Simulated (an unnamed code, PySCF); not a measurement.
Species: cyclobutane, C4H8, charge 0, multiplicity 1. SMILES: C1CCC1
Geometry: optimised at B3LYP-D3(BJ)/def2-TZVP (unnamed code).

Wanted: atomisation energy, in kcal/mol. Set-up: open shells spin-unrestricted; six Cartesian d functions in 6-31G* and its kin unless marked 5d; no dispersion term unless named; atomisation electronic, to ground-state atoms; non-relativistic; frozen cores in correlated levels; spin-orbit terms left out. Basis-set limits of correlation are two-point, X^-3; Hartree-Fock from the larger set. [CCSD(T)-MP2]/basis is that difference in the basis named. Ab initio and DFT rows: single points at B3LYP-D3(BJ) geometries (unnamed code).

| species | coefficient | E at M06-2X/6-31G* (5d) (PySCF), Eh | E at PBE0/def2-TZVPD (unnamed code), Eh |
|---|---|---|---|
| C1CCC1 | -1 | -157.12215 | -157.07097 |
| C atom | +4 | -37.82757 | -37.80543 |
| H atom | +8 | -0.49667 | -0.50104 |

Coupled cluster (unnamed code) is a level with limits of its own, used here on species with T1 under 0.025 (0.045 for open shells) and stable references: RI-MP2/CBS(cc-pVTZ,cc-pVQZ)+[CCSD(T)-MP2]/cc-pVTZ. Value to compare with, RI-MP2/CBS(cc-pVTZ,cc-pVQZ)+[CCSD(T)-MP2]/cc-pVTZ (unnamed code): 1148.6 kcal/mol. 1 Eh = 627.5095 kcal/mol.

Problem. Work the quantity out at each level, and compare with RI-MP2/CBS(cc-pVTZ,cc-pVQZ)+[CCSD(T)-MP2]/cc-pVTZ (unnamed code).

Solution. 
- M06-2X/6-31G* (5d): the sum of coefficient times E is 1.83851 Eh, or 1153.68 kcal/mol. Result: 1153.7 kcal/mol. Its difference against RI-MP2/CBS(cc-pVTZ,cc-pVQZ)+[CCSD(T)-MP2]/cc-pVTZ (unnamed code) is 5.1 kcal/mol.
- PBE0/def2-TZVPD: the sum of coefficient times E is 1.84093 Eh, or 1155.20 kcal/mol. Result: 1155.2 kcal/mol. Its difference against RI-MP2/CBS(cc-pVTZ,cc-pVQZ)+[CCSD(T)-MP2]/cc-pVTZ (unnamed code) is 6.6 kcal/mol.
